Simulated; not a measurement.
Molecule: SiCl4 (charge 0, singlet). SMILES: [Si](Cl)(Cl)(Cl)Cl
Coordinates optimised at B3LYP-D3(BJ)/def2-TZVP:
```
Si
Cl 1 2.0325
Cl 1 2.0325 2 109.47
Cl 1 2.0325 2 109.47 3 120.00
Cl 1 2.0325 2 109.47 3 -120.00
```

Quantity: vertical triplet-singlet gap (E(triplet) - E(singlet); each state is the SCF solution reached for its spin; for the triplet the Hartree-Fock reference is unstable and T1 is 0.028), in kcal/mol. Correlated levels leave the core frozen; radicals and triplets are spin-unrestricted; no spin-orbit term is included. No relativistic terms. 

```tsv
level	program	vertical triplet-singlet gap (kcal/mol)
HF/aug-cc-pV(T+d)Z	unnamed code	179.8
r2SCAN/def2-TZVPD	unnamed code	154.9
B3LYP/def2-TZVPD	unnamed code	…
BHLYP/def2-TZVPD	unnamed code	…
CAM-B3LYP/def2-TZVPD	unnamed code	170.0
B2PLYP/def2-TZVPD	unnamed code	171.3
```

Q: Fill in the missing entries.

A: 
- B3LYP/def2-TZVPD, vertical triplet-singlet gap (kcal/mol): 155.9
- BHLYP/def2-TZVPD, vertical triplet-singlet gap (kcal/mol): 174.4
